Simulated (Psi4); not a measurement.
**CH2BF (SMILES B[C]F) at UB2PLYP/cc-pwCVTZ (density fitting, density fitting for correlation, sweep point 5)**

Aim: the vertical ionisation energy of CH2BF at UB2PLYP/cc-pwCVTZ (density fitting, density fitting for correlation, sweep point 5), from 2 runs. 

The results are computed with Psi4 1.11.

## 1. Starting point

CH2BF: 5 atoms, total charge 0, spin state triplet. As SMILES, `B[C]F`. Geometry: relaxed at GFN2-xTB.

Bond lengths: B1–C2 1.475 Å, C2–F3 1.312 Å, B1–H4 1.167 Å, B1–H5 1.176 Å. Angles: B1–C2–F3 134.8°, C2–B1–H4 120.2°, C2–B1–H5 118.7°, H4–B1–H5 121.1°.

## 2. A single-point energy at UB2PLYP/cc-pwCVTZ (density fitting, density fitting for correlation, sweep point 5)

job.inp reads:

```
memory 1600 MB

molecule {
  0 3
  B     -0.505570    -0.250120    -0.120900
  C      0.899880     0.179790    -0.245440
  F      1.716060     0.896670     0.490070
  H     -0.994750    -0.904870    -0.953460
  H     -1.115610     0.078530     0.829720
  symmetry c1
}

set basis cc-pwCVTZ
set reference uks
set puream true
set scf_type df
set dft_radial_points 99
set dft_spherical_points 590
set num_frozen_docc 0
set maxiter 150

energy('b2plyp')
print_variables()
```

Run with:

```
$ psi4 -i job.inp -o job.out -n 1
```

job.out:

```text
[...]
  Running in c1 symmetry.
[...]
  Nuclear repulsion =   52.288590755572180
[...]
  Multiplicity = 3
[...]
  Nalpha       = 12
  Nbeta        = 10
[...]
    Number of basis functions: 157
[...]
   @DF-UKS iter   1:  -163.57075639165237   -6.80956e-01   2.16455e-03 ADIIS/DIIS
[...]
   @DF-UKS iter   9:  -163.64905149108486   -1.38524e-07   4.95337e-07 DIIS
[...]
   @S^2 Observed:                2.006842843E+00
[...]
    Orbital Energies [Eh]
    ---------------------
    Alpha Occupied:
       1A    -25.423976     2A    -10.742025     3A     -7.116296
       4A     -1.453692     5A     -0.825089     6A     -0.674210
       7A     -0.621073     8A     -0.615664     9A     -0.512432
      10A     -0.443295    11A     -0.331831    12A     -0.331593
    Alpha Virtual:
      13A      0.031129    14A      0.115051    15A      0.148027
      16A      0.162455    17A      0.182172    18A      0.208532
      19A      0.238079    20A      0.277564    21A      0.350352
      22A      0.377695    23A      0.406374    24A      0.406704
      25A      0.448996    26A      0.480138    27A      0.550395
[...]
  @DF-UKS Final Energy:  -163.64905149108486
   => Energetics <=
    Nuclear Repulsion Energy =             52.2885907555721801
    One-Electron Energy =                -327.5632737233067928
    Two-Electron Energy =                 121.5009316772051022
    DFT Exchange-Correlation Energy =      -9.8753002005553228
    Empirical Dispersion Energy =           0.0000000000000000
    VV10 Nonlocal Energy =                  0.0000000000000000
    Total Energy =                       -163.6490514910848617
[...]
 Multipole Moments:
 ------------------------------------------------------------------------------------
     Multipole            Electronic (a.u.)      Nuclear  (a.u.)        Total (a.u.)
 ------------------------------------------------------------------------------------
 L = 1.  Multiply by 2.5417464519 to convert [e a0] to [Debye]
 Dipole X            :          3.0260973           -3.0972092           -0.0711119
 Dipole Y            :          1.3241485           -1.3741937           -0.0500451
 Dipole Z            :          0.4175796           -0.4605538           -0.0429742
 Magnitude           :                                                    0.0969959
[...]
```

Run time: 23 s. Hardware: 1 thread of Intel Xeon Platinum 8259CL at 2.50GHz (Skylake/Cascade Lake), shared host; peak memory 1.2 GiB.

## 3. The doublet cation at the same level

ch2bf.dat reads:

```
memory 1600 MB

molecule system {
  1 2
  B     -0.505570    -0.250120    -0.120900
  C      0.899880     0.179790    -0.245440
  F      1.716060     0.896670     0.490070
  H     -0.994750    -0.904870    -0.953460
  H     -1.115610     0.078530     0.829720
  symmetry c1
}

set reference uks
set puream true
set scf_type df
set dft_radial_points 99
set dft_spherical_points 590
set num_frozen_docc 0
set maxiter 150

result, w = energy('b2plyp/cc-pwCVTZ', return_wfn=True)
```

Run with:

```
$ psi4 -i ch2bf.dat -o ch2bf.out -n 1
```

ch2bf.out:

```text
[...]
  Running in c1 symmetry.
[...]
  Nuclear repulsion =   52.288590755572180
[...]
  Multiplicity = 2
[...]
  Nalpha       = 11
  Nbeta        = 10
[...]
    Number of basis functions: 157
[...]
   @DF-UKS iter   1:  -163.14806232837208   -2.58261e-01   2.61681e-03 ADIIS/DIIS
[...]
   @DF-UKS iter  11:  -163.27274558512389   -3.40642e-07   9.18527e-07 DIIS
[...]
   @S^2 Observed:                7.644837045E-01
[...]
    Orbital Energies [Eh]
    ---------------------
    Alpha Occupied:
       1A    -25.761279     2A    -11.141368     3A     -7.421150
       4A     -1.766917     5A     -1.133155     6A     -0.974516
       7A     -0.936304     8A     -0.901916     9A     -0.773616
      10A     -0.699826    11A     -0.662375
    Alpha Virtual:
      12A     -0.417747    13A     -0.227258    14A     -0.129842
      15A     -0.077508    16A     -0.036473    17A     -0.019484
      18A      0.005356    19A      0.022471    20A      0.062270
      21A      0.096163    22A      0.131862    23A      0.161416
      24A      0.170259    25A      0.198234    26A      0.263169
[...]
  @DF-UKS Final Energy:  -163.27274558512389
   => Energetics <=
    Nuclear Repulsion Energy =             52.2885907555721801
    One-Electron Energy =                -320.6217379721857696
    Two-Electron Energy =                 114.7449315582596654
    DFT Exchange-Correlation Energy =      -9.6845299267699616
    Empirical Dispersion Energy =           0.0000000000000000
    VV10 Nonlocal Energy =                  0.0000000000000000
    Total Energy =                       -163.2727455851238858
[...]
 Multipole Moments:
 ------------------------------------------------------------------------------------
     Multipole            Electronic (a.u.)      Nuclear  (a.u.)        Total (a.u.)
 ------------------------------------------------------------------------------------
 L = 1.  Multiply by 2.5417464519 to convert [e a0] to [Debye]
 Dipole X            :          2.3088080           -3.0972092           -0.7884012
 Dipole Y            :          0.8191272           -1.3741937           -0.5550664
 Dipole Z            :         -0.0156552           -0.4605538           -0.4762090
 Magnitude           :                                                    1.0753837
[...]
```

It took 26 s on 1 thread of Intel Xeon Platinum 8259CL at 2.50GHz (Skylake/Cascade Lake), shared host; peak memory 1.2 GiB.

## 4. What came out

Level: UB2PLYP/cc-pwCVTZ (density fitting, density fitting for correlation, sweep point 5).

| quantity | value |
| --- | --- |
| triplet CH2BF: total energy | -163.84174 Eh |
| triplet CH2BF: HOMO energy (SCF part's orbitals) (highest over α and β) | -9.02 eV |
| triplet CH2BF: LUMO energy (SCF part's orbitals) (lowest over α and β) | -2.00 eV |
| triplet CH2BF: ⟨S²⟩ | 2.007 |
| doublet cation: total energy | -163.46913 Eh |
| doublet cation: HOMO energy (SCF part's orbitals) (highest over α and β) | -18.02 eV |
| doublet cation: LUMO energy (SCF part's orbitals) (lowest over α and β) | -11.37 eV |
| doublet cation: ⟨S²⟩ | 0.764 |
| vertical ionisation energy (to the doublet cation) | 10.139 eV |

What this shows: Removing an electron at fixed nuclei costs 10.14 eV (234 kcal/mol).
